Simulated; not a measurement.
**Molecular dynamics of BH$_{7}$NP**

Input:

```yaml
crystal:
  periodic: [false, false, false]
  atoms:
    - { symbol: B, position_ang: [0.017466, 0.175924, 0.380453] }
    - { symbol: "N", position_ang: [-0.032614, -0.218254, 1.871815] }
    - { symbol: H, position_ang: [-0.797127, -0.788526, 2.210271] }
    - { symbol: H, position_ang: [0.831902, -0.360701, 2.378435] }
    - { symbol: H, position_ang: [1.121267, 0.25977, -0.084285] }
    - { symbol: H, position_ang: [-0.880061, -0.259109, -0.287637] }
    - { symbol: P, position_ang: [-0.533884, 2.329134, 0.310725] }
    - { symbol: H, position_ang: [-1.752487, 2.536226, 1.019949] }
    - { symbol: H, position_ang: [0.276687, 3.063015, 1.224672] }
    - { symbol: H, position_ang: [-0.341849, 1.120822, 1.502202] }
basis:
  gaussian: { orbitals: "6-31G*" }
hamiltonian:
  xc: r2scan
md:
  timestep: 0.5
  n_steps: 200
  ensemble: nve
  temperature: 300.0
  initial_velocities: maxwell_boltzmann
  seed: 6770
```

Command:

```bash
$ dft run input.yaml --threads 1 --pin off --max-ram 2048MiB --backend cpu --events-out ev --progress --plain --runs-dir out
```

It starts at the highest image of a converged band. Of that band: Neighbouring images differ by up to 1.6 eV, so the band resolves the path poorly. A vibrational analysis at the climbing image gives one clearly imaginary mode, 1234i cm⁻¹: a first-order saddle point.

Output, in part (one step line in 4, the closing report, with atoms numbered from 0):

```
md step     0: t =     0.00 fs  T =   300.0 K  F+E_penalty+E_count = -11564.83130610 eV  E_kin = 0.310224 eV  conserved = -11564.52108210 eV  (26 SCF iters)
md step     4: t =     2.00 fs  T =   239.2 K  F+E_penalty+E_count = -11564.76779332 eV  E_kin = 0.247375 eV  conserved = -11564.52041844 eV  (29 SCF iters)
md step     8: t =     4.00 fs  T =   177.0 K  F+E_penalty+E_count = -11564.70324789 eV  E_kin = 0.183024 eV  conserved = -11564.52022355 eV  (29 SCF iters)
md step    12: t =     6.00 fs  T =   167.8 K  F+E_penalty+E_count = -11564.69392828 eV  E_kin = 0.173515 eV  conserved = -11564.52041286 eV  (28 SCF iters)
md step    16: t =     8.00 fs  T =   182.1 K  F+E_penalty+E_count = -11564.70854358 eV  E_kin = 0.188351 eV  conserved = -11564.52019245 eV  (29 SCF iters)
md step    20: t =    10.00 fs  T =   255.4 K  F+E_penalty+E_count = -11564.78453647 eV  E_kin = 0.264066 eV  conserved = -11564.52047083 eV  (29 SCF iters)
md step    24: t =    12.00 fs  T =   340.4 K  F+E_penalty+E_count = -11564.87302504 eV  E_kin = 0.352038 eV  conserved = -11564.52098660 eV  (28 SCF iters)
md step    28: t =    14.00 fs  T =   394.1 K  F+E_penalty+E_count = -11564.92760049 eV  E_kin = 0.407492 eV  conserved = -11564.52010823 eV  (28 SCF iters)
md step    32: t =    16.00 fs  T =   551.3 K  F+E_penalty+E_count = -11565.09102571 eV  E_kin = 0.570110 eV  conserved = -11564.52091523 eV  (28 SCF iters)
md step    36: t =    18.00 fs  T =   679.4 K  F+E_penalty+E_count = -11565.22378575 eV  E_kin = 0.702589 eV  conserved = -11564.52119695 eV  (28 SCF iters)
md step    40: t =    20.00 fs  T =   712.0 K  F+E_penalty+E_count = -11565.25646571 eV  E_kin = 0.736313 eV  conserved = -11564.52015249 eV  (28 SCF iters)
md step    44: t =    22.00 fs  T =   845.3 K  F+E_penalty+E_count = -11565.39429319 eV  E_kin = 0.874159 eV  conserved = -11564.52013424 eV  (28 SCF iters)
md step    48: t =    24.00 fs  T =  1085.5 K  F+E_penalty+E_count = -11565.64381549 eV  E_kin = 1.122466 eV  conserved = -11564.52134939 eV  (28 SCF iters)
md step    52: t =    26.00 fs  T =  1209.1 K  F+E_penalty+E_count = -11565.77122207 eV  E_kin = 1.250264 eV  conserved = -11564.52095838 eV  (28 SCF iters)
md step    56: t =    28.00 fs  T =  1314.4 K  F+E_penalty+E_count = -11565.87934874 eV  E_kin = 1.359191 eV  conserved = -11564.52015736 eV  (28 SCF iters)
md step    60: t =    30.00 fs  T =  1516.1 K  F+E_penalty+E_count = -11566.08960013 eV  E_kin = 1.567795 eV  conserved = -11564.52180490 eV  (28 SCF iters)
md step    64: t =    32.00 fs  T =  1535.1 K  F+E_penalty+E_count = -11566.10841284 eV  E_kin = 1.587370 eV  conserved = -11564.52104310 eV  (28 SCF iters)
md step    68: t =    34.00 fs  T =  1486.5 K  F+E_penalty+E_count = -11566.05719197 eV  E_kin = 1.537130 eV  conserved = -11564.52006165 eV  (28 SCF iters)
md step    72: t =    36.00 fs  T =  1572.1 K  F+E_penalty+E_count = -11566.14620083 eV  E_kin = 1.625660 eV  conserved = -11564.52054051 eV  (28 SCF iters)
md step    76: t =    38.00 fs  T =  1692.0 K  F+E_penalty+E_count = -11566.27116518 eV  E_kin = 1.749690 eV  conserved = -11564.52147535 eV  (28 SCF iters)
md step    80: t =    40.00 fs  T =  1660.3 K  F+E_penalty+E_count = -11566.23744336 eV  E_kin = 1.716844 eV  conserved = -11564.52059928 eV  (28 SCF iters)
md step    84: t =    42.00 fs  T =  1640.5 K  F+E_penalty+E_count = -11566.21647444 eV  E_kin = 1.696437 eV  conserved = -11564.52003733 eV  (27 SCF iters)
md step    88: t =    44.00 fs  T =  1711.2 K  F+E_penalty+E_count = -11566.29104800 eV  E_kin = 1.769527 eV  conserved = -11564.52152133 eV  (28 SCF iters)
md step    92: t =    46.00 fs  T =  1638.2 K  F+E_penalty+E_count = -11566.21458920 eV  E_kin = 1.693996 eV  conserved = -11564.52059270 eV  (28 SCF iters)
md step    96: t =    48.00 fs  T =  1578.4 K  F+E_penalty+E_count = -11566.15219689 eV  E_kin = 1.632206 eV  conserved = -11564.51999129 eV  (29 SCF iters)
md step   100: t =    50.00 fs  T =  1664.6 K  F+E_penalty+E_count = -11566.24193664 eV  E_kin = 1.721331 eV  conserved = -11564.52060564 eV  (29 SCF iters)
md step   104: t =    52.00 fs  T =  1769.6 K  F+E_penalty+E_count = -11566.35118143 eV  E_kin = 1.829863 eV  conserved = -11564.52131863 eV  (28 SCF iters)
md step   108: t =    54.00 fs  T =  1737.4 K  F+E_penalty+E_count = -11566.31754333 eV  E_kin = 1.796609 eV  conserved = -11564.52093474 eV  (28 SCF iters)
md step   112: t =    56.00 fs  T =  1661.3 K  F+E_penalty+E_count = -11566.23785048 eV  E_kin = 1.717910 eV  conserved = -11564.51994093 eV  (28 SCF iters)
md step   116: t =    58.00 fs  T =  1687.4 K  F+E_penalty+E_count = -11566.26621103 eV  E_kin = 1.744939 eV  conserved = -11564.52127231 eV  (28 SCF iters)
md step   120: t =    60.00 fs  T =  1623.2 K  F+E_penalty+E_count = -11566.19918083 eV  E_kin = 1.678523 eV  conserved = -11564.52065779 eV  (29 SCF iters)
md step   124: t =    62.00 fs  T =  1556.8 K  F+E_penalty+E_count = -11566.13003876 eV  E_kin = 1.609860 eV  conserved = -11564.52017861 eV  (29 SCF iters)
md step   128: t =    64.00 fs  T =  1599.6 K  F+E_penalty+E_count = -11566.17454882 eV  E_kin = 1.654116 eV  conserved = -11564.52043252 eV  (29 SCF iters)
md step   132: t =    66.00 fs  T =  1702.0 K  F+E_penalty+E_count = -11566.28086797 eV  E_kin = 1.759975 eV  conserved = -11564.52089260 eV  (29 SCF iters)
md step   136: t =    68.00 fs  T =  1744.1 K  F+E_penalty+E_count = -11566.32478277 eV  E_kin = 1.803531 eV  conserved = -11564.52125164 eV  (29 SCF iters)
md step   140: t =    70.00 fs  T =  1701.9 K  F+E_penalty+E_count = -11566.27990945 eV  E_kin = 1.759926 eV  conserved = -11564.51998379 eV  (29 SCF iters)
md step   144: t =    72.00 fs  T =  1750.4 K  F+E_penalty+E_count = -11566.33134734 eV  E_kin = 1.810025 eV  conserved = -11564.52132276 eV  (29 SCF iters)
md step   148: t =    74.00 fs  T =  1703.0 K  F+E_penalty+E_count = -11566.28194657 eV  E_kin = 1.761023 eV  conserved = -11564.52092407 eV  (29 SCF iters)
md step   152: t =    76.00 fs  T =  1598.0 K  F+E_penalty+E_count = -11566.17283547 eV  E_kin = 1.652447 eV  conserved = -11564.52038871 eV  (28 SCF iters)
md step   156: t =    78.00 fs  T =  1568.7 K  F+E_penalty+E_count = -11566.14222881 eV  E_kin = 1.622147 eV  conserved = -11564.52008160 eV  (28 SCF iters)
md step   160: t =    80.00 fs  T =  1673.9 K  F+E_penalty+E_count = -11566.25158007 eV  E_kin = 1.730944 eV  conserved = -11564.52063642 eV  (28 SCF iters)
md step   164: t =    82.00 fs  T =  1778.5 K  F+E_penalty+E_count = -11566.36052894 eV  E_kin = 1.839094 eV  conserved = -11564.52143544 eV  (27 SCF iters)
md step   168: t =    84.00 fs  T =  1750.2 K  F+E_penalty+E_count = -11566.32995154 eV  E_kin = 1.809854 eV  conserved = -11564.52009710 eV  (28 SCF iters)
md step   172: t =    86.00 fs  T =  1773.0 K  F+E_penalty+E_count = -11566.35451057 eV  E_kin = 1.833459 eV  conserved = -11564.52105137 eV  (28 SCF iters)
md step   176: t =    88.00 fs  T =  1728.9 K  F+E_penalty+E_count = -11566.30897227 eV  E_kin = 1.787852 eV  conserved = -11564.52112042 eV  (29 SCF iters)
md step   180: t =    90.00 fs  T =  1589.6 K  F+E_penalty+E_count = -11566.16427068 eV  E_kin = 1.643802 eV  conserved = -11564.52046869 eV  (30 SCF iters)
md step   184: t =    92.00 fs  T =  1509.3 K  F+E_penalty+E_count = -11566.08068003 eV  E_kin = 1.560759 eV  conserved = -11564.51992110 eV  (29 SCF iters)
md step   188: t =    94.00 fs  T =  1592.5 K  F+E_penalty+E_count = -11566.16743549 eV  E_kin = 1.646781 eV  conserved = -11564.52065417 eV  (29 SCF iters)
md step   192: t =    96.00 fs  T =  1682.3 K  F+E_penalty+E_count = -11566.26113746 eV  E_kin = 1.739662 eV  conserved = -11564.52147520 eV  (29 SCF iters)
md step   196: t =    98.00 fs  T =  1649.3 K  F+E_penalty+E_count = -11566.22551890 eV  E_kin = 1.705503 eV  conserved = -11564.52001575 eV  (29 SCF iters)
md step   200: t =   100.00 fs  T =  1722.3 K  F+E_penalty+E_count = -11566.30191008 eV  E_kin = 1.780993 eV  conserved = -11564.52091659 eV  (25 SCF iters)
Total energy: -11566.30191948 eV, -425.0537556199 hartree
Atom 0 at     0.663165    -1.608655     0.678240 Å, force    -0.338692     0.004208    -1.114605 eV/Å
Atom 1 at     0.200860    -1.577838     1.986059 Å, force     0.254618     0.608657     0.256771 eV/Å
Atom 2 at    -0.567963    -2.148163     2.302256 Å, force     0.000345    -0.125798     0.106164 eV/Å
Atom 3 at     0.486807    -0.862592     2.651666 Å, force    -0.075522    -0.286079    -0.082320 eV/Å
Atom 4 at     1.469277    -0.783783     0.239985 Å, force    -0.339461    -0.565422     0.483434 eV/Å
Atom 5 at     0.118217    -2.427202    -0.066571 Å, force     0.496218     0.373177     0.351438 eV/Å
Atom 6 at    -0.906877     3.656402     0.255352 Å, force    -1.400825    -0.829630     0.812377 eV/Å
Atom 7 at    -1.611191     2.525962    -0.339197 Å, force     0.142220     0.650009     0.169926 eV/Å
Atom 8 at    -0.063174     2.733627     0.918297 Å, force     0.297073     0.050458     0.156664 eV/Å
Atom 9 at    -0.081245     3.780193    -0.822367 Å, force     0.964026     0.120419    -1.139848 eV/Å
Dipole moment:    -0.050265    -0.115571     0.310753 e Å
```

All steps were run. The conserved energy stayed within 0.14 meV per atom of its start (net change 0.016 meV per atom), so the integration is sound. The kinetic energy rose, since the run started high on the potential surface and went downhill. It ends in pieces (BH4N + H3P), so much of that is their flight and rotation, not heat. A run of 0.1 ps of so small a system gives no equilibrium averages. The orbitals stay closed-shell, which can raise the energy where a bond breaks towards radicals; this wasn't checked here.

Between its relaxed ends the band would form B1–P7, N2–H10 and break P7–H10. These pairs go: B1–P7 2.22 → 5.51 Å, N2–H10 1.42 → 6.06 Å, P7–H10 1.71 → 1.36 Å. In the last frame they stand as before the step (other bonds may differ from the relaxed reactants and products). It ends as BH4N + H3P. Pairs count as bonded within 1.25 times the sum of covalent radii (0.12 Å more for H–H).

Last frame:

```xyz
10
Properties=species:S:1:pos:R:3
B 0.663 -1.609 0.678
N 0.201 -1.578 1.986
H -0.568 -2.148 2.302
H 0.487 -0.863 2.652
H 1.469 -0.784 0.240
H 0.118 -2.427 -0.067
P -0.907 3.656 0.255
H -1.611 2.526 -0.339
H -0.063 2.734 0.918
H -0.081 3.780 -0.822
```

Time of the run: 10 min on 1 thread of Arm Neoverse V1, with other jobs on the host, peak memory 0.12 GiB.
